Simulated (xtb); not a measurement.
# GFN-FF run of [C3H5]− (SMILES C=C[CH2-])

Wanted: energy and forces of [C3H5]−. 

The results are computed with xtb 6.7.1.

## 1. The structure to begin with

[C3H5]−: 8 atoms, total charge -1, spin state singlet. SMILES: `C=C[CH2-]`. The coordinates come from a GFN2-xTB relaxation. This is one conformer, not always the lowest.

Bond lengths: C1–C2 1.373 Å, C2–C3 1.374 Å, C1–H4 1.084 Å, C1–H5 1.085 Å, C2–H6 1.100 Å, C3–H7 1.084 Å, C3–H8 1.085 Å. Angles: C1–C2–C3 129.8°, C1–C2–H6 115.1°, C3–C2–H6 115.1°, C2–C1–H4 122.0°, C2–C1–H5 121.9°, C2–C3–H7 122.0°, C2–C3–H8 121.9°, H4–C1–H5 116.1°, H7–C3–H8 116.1°.

## 2. Energy and gradient at GFN-FF

.CHRG reads:

```
-1
```

.UHF reads:

```
0
```

mol.xyz reads:

```xyz
8

C     -0.44292000     0.97284000    -0.65606000
C      0.23484000     0.22010000     0.27158000
C      0.26540000    -1.14243000     0.44481000
H     -1.07856000     0.52164000    -1.40918000
H     -0.36847000     2.05503000    -0.68119000
H      0.84752000     0.79462000     0.98114000
H     -0.30281000    -1.81502000    -0.18705000
H      0.84500000    -1.60678000     1.23595000
```

Launch:

```console
$ xtb mol.xyz --gfnff --grad > mol.out
```

The program printed:

```text
* xtb version 6.7.1
   ID    Z sym.   atoms
    1    6 C      1-3
    2    1 H      4-8

           -------------------------------------------------
          |                Calculation Setup                |
           -------------------------------------------------

          program call               : xtb mol.xyz --gfnff --grad
          coordinate file            : mol.xyz
          omp threads                :                     1

          charge from .CHRG file: -1

          ==================== Thresholds ====================
          CN  :   150.00000
          rep :   500.00000
          disp:  2500.00000
          HB1 :   250.00000
          HB2 :   450.00000

          Pauling EN used:
          Z : 1  EN :  2.20
          Z : 6  EN :  2.55
          electric field strengths (au): 0.000

           -------------------------------------------------
          |           Force Field Initialization            |
           -------------------------------------------------

          distances ...
          ----------------------------------------
          generating topology and atomic info file ...
          pair mat ...
          computing topology distances matrix with Floyd-Warshall algo ...
          making topology EEQ charges ...
          #fragments for EEQ constrain: 1
          ----------------------------------------
          generating topology and atomic info file ...
          pair mat ...
          computing topology distances matrix with Floyd-Warshall algo ...
          making topology EEQ charges ...
          #fragments for EEQ constrain: 1
          rings ...
          # BATM   24
          # H in HB   0

  atom   neighbors  erfCN metchar sp-hybrid imet pi  qest     coordinates
    1  C       3    2.79   0.00         2    0    1  -0.107   -0.836997    1.838401   -1.239774
    2  C       3    2.79   0.00         2    0    1  -0.109    0.443783    0.415929    0.513212
    3  C       3    2.79   0.00         2    0    1  -0.107    0.501533   -2.158880    0.840569
    4  H       1    0.97   0.00         0    0    0  -0.137   -2.038183    0.985757   -2.662964
    5  H       1    0.97   0.00         0    0    0  -0.137   -0.696307    3.883444   -1.287263
    6  H       1    0.97   0.01         0    0    0  -0.130    1.601581    1.501614    1.854086
    7  H       1    0.97   0.00         0    0    0  -0.137   -0.572228   -3.429891   -0.353473
    8  H       1    0.97   0.00         0    0    0  -0.137    1.596819   -3.036374    2.335607

          #atoms :   8
          #bonds :   7
          #angl  :   9
          #tors  :   11
          #nmol  :   1
          #optfrag :   1
           -------------------------------------------------
          |                   G F N - F F                   |
          |          A general generic force-field          |
          |                  Version 1.0.3                  |
           -------------------------------------------------
          Number of HB bonds (bound hydrogen)     0
          Number of HB bonds (unbound hydrogen)   0
          Number of XB bonds                      0

 E+G (total)                   0 d,  0 h,  0 min,  0.000 sec
 distance/D3 list               ...        0 min,  0.000 sec (  1.169%)
 non bonded repulsion           ...        0 min,  0.000 sec (  7.152%)
 dCN                            ...        0 min,  0.000 sec (  3.794%)
 EEQ energy and q               ...        0 min,  0.000 sec ( 19.832%)
 D3                             ...        0 min,  0.000 sec (  8.737%)
 EEQ gradient                   ...        0 min,  0.000 sec (  2.935%)
 bonds                          ...        0 min,  0.000 sec (  9.477%)
 bend and torsion               ...        0 min,  0.000 sec ( 14.007%)
 bonded ATM                     ...        0 min,  0.000 sec (  3.790%)
 HB/XB (incl list setup)        ...        0 min,  0.000 sec ( 18.249%)

         :::::::::::::::::::::::::::::::::::::::::::::::::::::
         ::                     SUMMARY                     ::
         :::::::::::::::::::::::::::::::::::::::::::::::::::::
         :: total energy              -2.326412734736 Eh    ::
         :: gradient norm              0.022434413812 Eh/a0 ::
         ::.................................................::
         :: bond energy               -1.335380653432 Eh    ::
         :: angle energy               0.003091695499 Eh    ::
         :: torsion energy             0.000003597068 Eh    ::
         :: repulsion energy           0.068053797879 Eh    ::
         :: electrostat energy        -1.059207691833 Eh    ::
         :: dispersion energy         -0.002975667738 Eh    ::
         :: HB energy                  0.000000000000 Eh    ::
         :: XB energy                  0.000000000000 Eh    ::
         :: bonded atm energy          0.000002187821 Eh    ::
         :: external energy            0.000000000000 Eh    ::
         :: add. restraining           0.000000000000 Eh    ::
         :: total charge              -1.000000000000 e     ::
         :::::::::::::::::::::::::::::::::::::::::::::::::::::

           -------------------------------------------------
          |                Property Printout                |
           -------------------------------------------------

molecular dipole:
                 x           y           z       tot (Debye)
 q only:        0.007       0.006       0.007       0.030

           -------------------------------------------------
          | TOTAL ENERGY               -2.326412734736 Eh   |
          | GRADIENT NORM               0.022434413812 Eh/α |
           -------------------------------------------------
########################################################################
[WARNING] Runtime exception occurred
-1- gfnff_setup: Could not read topology file.
########################################################################

------------------------------------------------------------------------
------------------------------------------------------------------------
 total:
 * wall-time:     0 d,  0 h,  0 min,  0.003 sec
 *  cpu-time:     0 d,  0 h,  0 min,  0.003 sec
 * ratio c/w:     0.952 speedup
 SCF:
 * wall-time:     0 d,  0 h,  0 min,  0.000 sec
 *  cpu-time:     0 d,  0 h,  0 min,  0.000 sec
 * ratio c/w:     0.997 speedup
```

Standard error:

```text
normal termination of xtb
```

It took 0.014 s on 1 thread of Arm Neoverse V1, shared host.

## 3. Summary of results

Level: GFN-FF.

```
                      quantity         value
steric energy (arbitrary zero)   -2.32641 Eh
             dispersion energy  -7.81 kJ/mol
      largest force on an atom    0.973 eV/Å
```

What this shows: The largest force is 0.97 eV/Å: the shape isn't a stationary point for this species at this level.
